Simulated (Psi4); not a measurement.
# C2H2S (SMILES C=C=S): TPSSh/def2-TZVP

Aim: the vertical ionisation energy of C2H2S at TPSSh/def2-TZVP, from 2 runs. 

The calculation is run with Psi4 1.11.

### 1 The system as given

C2H2S has 5 atoms, charge 0, and is taken as a singlet. SMILES: `C=C=S`. Geometry: relaxed at PBE0-D4/def2-TZVP.

Bond lengths: C1–C2 1.303 Å, C2–S3 1.551 Å, C1–H4 1.084 Å, C1–H5 1.084 Å. Angles: C1–C2–S3 180.0°, C2–C1–H4 120.5°, C2–C1–H5 120.5°, H4–C1–H5 118.9°.

### 2 Energy and gradient at TPSSh/def2-TZVP

Input file input.json:

```json
{
  "schema_name": "qcschema_input",
  "schema_version": 1,
  "molecule": {
    "schema_name": "qcschema_molecule",
    "schema_version": 2,
    "symbols": ["C", "C", "S", "H", "H"],
    "geometry": [1.03596676, -0.47118431, 0.19677718, -1.17274514, 0.53348858, -0.22291209, -3.80163763, 1.7291183, -0.72227222, 2.64554099, 0.03125607, -0.965291, 1.29289392, -1.82267864, 1.71373593],
    "molecular_charge": 0,
    "molecular_multiplicity": 1,
    "fix_symmetry": "c1",
    "fix_com": true,
    "fix_orientation": true
  },
  "driver": "gradient",
  "model": {
    "method": "tpssh",
    "basis": "def2-TZVP"
  },
  "keywords": {
    "reference": "rks",
    "puream": true,
    "e_convergence": 1e-09,
    "d_convergence": 1e-08,
    "scf_type": "pk",
    "dft_radial_points": 99,
    "dft_spherical_points": 590
  }
}
```

On the command line:

```
psi4 --qcschema input.json -n 1 --memory 2200MB
```

stdout, cut to the lines that bear on the results:

```text
[...]
  Running in c1 symmetry.
[...]
  Nuclear repulsion =   79.173432779394474
[...]
  Multiplicity = 1
[...]
  Nalpha       = 15
  Nbeta        = 15
[...]
    Number of basis functions: 111
[...]
   @RKS iter   1:  -475.07994731759044    1.23856e-01   9.27378e-03 DIIS/ADIIS
[...]
   @RKS iter  12:  -475.62047632004476   -3.18323e-12   2.02366e-09 DIIS
[...]
    Orbital Energies [Eh]
    ---------------------
    Doubly Occupied:
       1A    -88.732036     2A    -10.194000     3A    -10.125013
       4A     -7.879403     5A     -5.828115     6A     -5.827299
       7A     -5.821169     8A     -0.811151     9A     -0.718198
      10A     -0.509318    11A     -0.450674    12A     -0.419026
      13A     -0.349206    14A     -0.312066    15A     -0.220748
[...]
  @RKS Final Energy:  -475.62047632004476
   => Energetics <=
    Nuclear Repulsion Energy =             79.1734327793944743
    One-Electron Energy =                -810.2233962101342968
    Two-Electron Energy =                 289.0900575552726082
    DFT Exchange-Correlation Energy =     -33.6605704445775444
    Empirical Dispersion Energy =           0.0000000000000000
    VV10 Nonlocal Energy =                  0.0000000000000000
    Total Energy =                       -475.6204763200447587
[...]
 Multipole Moments:
 ------------------------------------------------------------------------------------
     Multipole            Electronic (a.u.)      Nuclear  (a.u.)        Total (a.u.)
 ------------------------------------------------------------------------------------
 L = 1.  Multiply by 2.5417464519 to convert [e a0] to [Debye]
 Dipole X            :         58.0897791          -57.7084375            0.3813416
 Dipole Y            :        -26.4217429           26.2482959           -0.1734470
 Dipole Z            :         11.0371996          -10.9647201            0.0724795
 Magnitude           :                                                    0.4251571
[...]
  -Total Gradient:
     Atom            X                  Y                   Z
    ------   -----------------  -----------------  -----------------
       1       -0.004546563111     0.002073832841    -0.000874194773
       2        0.000302111009    -0.000136493730     0.000057262942
       3        0.005182867205    -0.002358855920     0.000986489338
       4       -0.000401266873     0.000298364582    -0.000212785272
       5       -0.000531360922     0.000120523856     0.000044322880
[...]
```

The result, in JSON:

```text
{
 "driver": "gradient",
 "model": {
  "method": "tpssh",
  "basis": "def2-TZVP"
 },
 "success": true,
 "return_result": [-0.00454656311057644, 0.002073832841095774, -0.0008741947734386551, 0.00030211100857986325, -0.0001364937296311295, 5.726294217478739e-05, 0.005182867205176689, -0.002358855919957714, 0.0009864893383275675, -0.00040126687346284107, 0.0002983645821827627, -0.00021278527190465857, -0.0005313609215844631, 0.00012052385580876845, 4.432287996311568e-05],
 "properties": {
  "calcinfo_nbasis": 111,
  "calcinfo_nmo": 111,
  "calcinfo_nalpha": 15,
  "calcinfo_nbeta": 15,
  "calcinfo_natom": 5,
  "nuclear_repulsion_energy": 79.17343277939447,
  "return_energy": -475.62047632004476,
  "return_gradient": [-0.00454656311057644, 0.002073832841095774, -0.0008741947734386551, 0.00030211100857986325, -0.0001364937296311295, 5.726294217478739e-05, 0.005182867205176689, -0.002358855919957714, 0.0009864893383275675, -0.00040126687346284107, 0.0002983645821827627, -0.00021278527190465857, -0.0005313609215844631, 0.00012052385580876845, 4.432287996311568e-05],
  "scf_one_electron_energy": -810.2233962101343,
  "scf_two_electron_energy": 289.0900575552726,
  "scf_xc_energy": -33.660570444577544,
  "scf_dipole_moment": [0.3813416186905556, -0.17344701213889735, 0.07247954604195783],
  "scf_total_energy": -475.62047632004476,
  "scf_total_gradient": [-0.00454656311057644, 0.002073832841095774, -0.0008741947734386551, 0.00030211100857986325, -0.0001364937296311295, 5.726294217478739e-05, 0.005182867205176689, -0.002358855919957714, 0.0009864893383275675, -0.00040126687346284107, 0.0002983645821827627, -0.00021278527190465857, -0.0005313609215844631, 0.00012052385580876845, 4.432287996311568e-05],
  "scf_iterations": 12
 }
}
```

Wall time 74 s (1 thread of AMD EPYC 7R43 (Zen 3), shared host); peak memory 0.9 GiB.

### 3 The doublet cation, same level

Input file job.py:

```python
import psi4

psi4.set_memory(2200000000)
psi4.set_num_threads(1)
psi4.core.set_output_file('run.log', False)

mol = psi4.geometry("""
1 2
C      1.03596676    -0.47118431     0.19677718
C     -1.17274514     0.53348858    -0.22291209
S     -3.80163763     1.72911830    -0.72227222
H      2.64554099     0.03125607    -0.96529100
H      1.29289392    -1.82267864     1.71373593
units bohr
symmetry c1
no_reorient
no_com
""")

options = {'basis': 'def2-TZVP', 'reference': 'uks', 'puream': True, 'e_convergence': 1e-09, 'd_convergence': 1e-08, 'scf_type': 'pk', 'dft_radial_points': 99, 'dft_spherical_points': 590, 'maxiter': 100}
psi4.set_options(options)

E, wfn = psi4.gradient("TPSSH", molecule=mol, return_wfn=True)
psi4.oeprop(wfn, "MAYER_INDICES", "MULLIKEN_CHARGES", "WIBERG_LOWDIN_INDICES", title="TPSSH")
print('gradient / Eh bohr^-1')
print(E.np.round(6))
print(f'energy = {wfn.energy():.10f} Eh')
```

On the command line:

```
python job.py
```

run.log, cut to the lines that bear on the results:

```text
[...]
  Running in c1 symmetry.
[...]
  Nuclear repulsion =   79.173432779394474
[...]
  Multiplicity = 2
[...]
  Nalpha       = 15
  Nbeta        = 14
[...]
    Number of basis functions: 111
[...]
   @UKS iter   1:  -474.86148236831144    3.42321e-01   8.01839e-03 ADIIS/DIIS
[...]
   @UKS iter  14:  -475.29696291169830   -1.73941e-11   8.25324e-09 DIIS
[...]
   @S^2 Observed:                7.729191241E-01
[...]
  @UKS Final Energy:  -475.29696291169830
   => Energetics <=
    Nuclear Repulsion Energy =             79.1734327793944743
    One-Electron Energy =                -801.8346349093660592
    Two-Electron Energy =                 280.7538412007368720
    DFT Exchange-Correlation Energy =     -33.3896019824636241
    Empirical Dispersion Energy =           0.0000000000000000
    VV10 Nonlocal Energy =                  0.0000000000000000
    Total Energy =                       -475.2969629116983015
[...]
 Multipole Moments:
 ------------------------------------------------------------------------------------
     Multipole            Electronic (a.u.)      Nuclear  (a.u.)        Total (a.u.)
 ------------------------------------------------------------------------------------
 L = 1.  Multiply by 2.5417464519 to convert [e a0] to [Debye]
 Dipole X            :         56.5559862          -57.7084375           -1.1524512
 Dipole Y            :        -25.7241208           26.2482959            0.5241751
 Dipole Z            :         10.7457762          -10.9647201           -0.2189438
 Magnitude           :                                                    1.2848501
[...]
  -Total Gradient:
     Atom            X                  Y                   Z
    ------   -----------------  -----------------  -----------------
       1       -0.027270357637     0.012409610932    -0.005193362611
       2        0.057902043035    -0.026335218851     0.011001451823
       3       -0.024903844709     0.011324904929    -0.004728870181
       4       -0.004405018799    -0.000817325573     0.002519141011
       5       -0.001317169310     0.003415461410    -0.003597293760
[...]
```

Standard output:

```text
gradient / Eh bohr^-1
[[-0.02727   0.01241  -0.005193]
 [ 0.057902 -0.026335  0.011001]
 [-0.024904  0.011325 -0.004729]
 [-0.004405 -0.000817  0.002519]
 [-0.001317  0.003415 -0.003597]]
energy = -475.2969629117 Eh
```

Run time: 2.1 min. Hardware: 1 thread of AMD EPYC 7R43 (Zen 3), shared host; peak memory 0.89 GiB.

### 4 Summary of results

Level: TPSSh/def2-TZVP.

| quantity | value |
| --- | --- |
| singlet C2H2S: total energy | -475.62048 Eh |
| singlet C2H2S: dipole moment | 1.08 D |
| singlet C2H2S: HOMO energy | -6.01 eV |
| singlet C2H2S: LUMO energy | -2.62 eV |
| singlet C2H2S: HOMO–LUMO gap | 3.39 eV |
| singlet C2H2S: largest force on an atom | 0.297 eV/Å |
| doublet cation: total energy | -475.29696 Eh |
| doublet cation: HOMO energy (highest over α and β) | -14.06 eV |
| doublet cation: LUMO energy (lowest over α and β) | -11.59 eV |
| doublet cation: ⟨S²⟩ | 0.773 |
| doublet cation: largest force on an atom | 3.320 eV/Å |
| vertical ionisation energy (to the doublet cation) | 8.803 eV |

The vertical ionisation energy comes to 8.80 eV (203 kcal/mol). The largest force (singlet C2H2S) is 0.30 eV/Å: the shape isn't a stationary point for this species at this level. The negative HOMO energy of the first species, 6.01 eV, lies 2.80 eV below that difference. Mulliken charges (doublet cation) run from -0.04 on C1 to +0.39 on S3; they depend strongly on the basis.
